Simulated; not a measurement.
K3Sb (P6₃/mmc, No. 194), treated with LDA (plane waves, PAW).

Settings: plane-wave cutoff 520 eV, 6×6×4 k mesh (along the axes of the cell as run), Fermi–Dirac smearing 0.01 eV, scalar-relativistic PAW data made under PBE.

Cell (measured lattice):

```yaml
crystal:
  lattice:
    - [6.02500, 0.00000, 0.00000]
    - [-3.01250, 5.21780, 0.00000]
    - [0.00000, 0.00000, 10.69300]
  atoms:
    - { symbol: Sb, position: [0.33333, 0.66667, 0.25000] }
    - { symbol: Sb, position: [0.66667, 0.33333, 0.75000] }
    - { symbol: K, position: [0.00000, 0.00000, 0.25000] }
    - { symbol: K, position: [0.00000, 0.00000, 0.75000] }
    - { symbol: K, position: [0.33333, 0.66667, 0.58300] }
    - { symbol: K, position: [0.66667, 0.33333, 0.08300] }
    - { symbol: K, position: [0.33333, 0.66667, 0.91700] }
    - { symbol: K, position: [0.66667, 0.33333, 0.41700] }
```

### Question
Predict the band gap and smallest direct gap on the k points sampled.

### Answer

- band gap: 0.34 eV
- smallest direct gap on the k points sampled: 0.37 eV

Note: cell and atoms aren't relaxed at this level (largest force component 0.03 eV/Å, pressure -1.0 GPa).

Spin–orbit coupling is not included; with these elements it can move the gap by several tenths of an eV or more.

Static lattice: no zero-point or thermal effects.

It cost about 2.2 core-minutes (a rough figure) of CPU time.
